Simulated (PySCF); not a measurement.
## Where the electron goes

C3H4S2.
Cartesian coordinates in Å at the PBE0-D3(BJ)/def2-SVP level; atoms count from 1:
```
atom  x, y, z in Å
C1    -1.407   -0.115    0.012
S2    -0.434    1.047   -0.960
C3     1.202    0.629   -0.462
C4     1.560   -0.327    0.369
S5     1.977   -1.464    1.357
H6    -1.168   -1.156   -0.252
H7    -2.458    0.087   -0.237
H8    -1.254    0.042    1.089
H9     1.982    1.256   -0.908
```

Method used: TDDFT PBE0/def2-SVPD, vertical, gas phase, core orbitals frozen in the response in PySCF 2.14.0, density-fitted response routines.

Frontier orbitals with the atoms that hold most of them (Löwdin shares over 4%, at most four atoms; ? is withheld):

```tsv
orbital	ε (eV)	atoms
LUMO+2	0.29	S2 48%, C1 14%, S5 10%, H6 7%
LUMO+1	0.09	C4 28%, C3 26%, S5 26%, S2 12%
LUMO	-2.57	?
HOMO	-5.82	S2 32%, S5 28%, C3 17%, C4 16%
HOMO-1	-8.15	?
HOMO-2	-9.17	S5 48%, C4 28%, S2 13%, C3 6%
HOMO-3	-9.91	S2 50%, C1 20%, C3 10%, C4 6%
```

(1) Give the leading atoms of the LUMO.

(2) Which atoms hold the HOMO-1, and with what shares?

(3) How does S1 compare with the orbital gap of 3.25 eV?

(4) One configuration dominates each of S1 and S2. Which, and how do the shares of the two leading atoms of either orbital change from the occupied to the empty one?

Results:

(1) S5 (bonded to C) 40%; C4 (bonded to C and S) 37%; C3 (bonded to C, S and H) 9%; S2 (bonded to 2 C) 9%. By element: sulfur 49%, carbon 46% or more.

(2) S2 (bonded to 2 C) 36%; S5 (bonded to C) 26%; C3 (bonded to C, S and H) 16%; C4 (bonded to C and S) 11%. By element: sulfur 62%, carbon 27% or more.

(3) S1 is at 1.66 eV (f = 0.0001), 1.59 eV below the gap, made of HOMO→LUMO (99%). Without the coupling terms of the response equations the lowest excitation would equal the gap.

(4) 
- S1 (1.66 eV, f 0.0001), HOMO→LUMO (99%): S2 32% → 9%, S5 28% → 40%, C4 16% → 37%
- S2 (4.10 eV, f 0.0004), HOMO-1→LUMO (97%): S2 36% → 9%, S5 26% → 40%, C4 11% → 37%

Time: 34 s of wall time. Hardware: one thread of an Arm Neoverse V1 (shared host).

One conformer stands for the species.
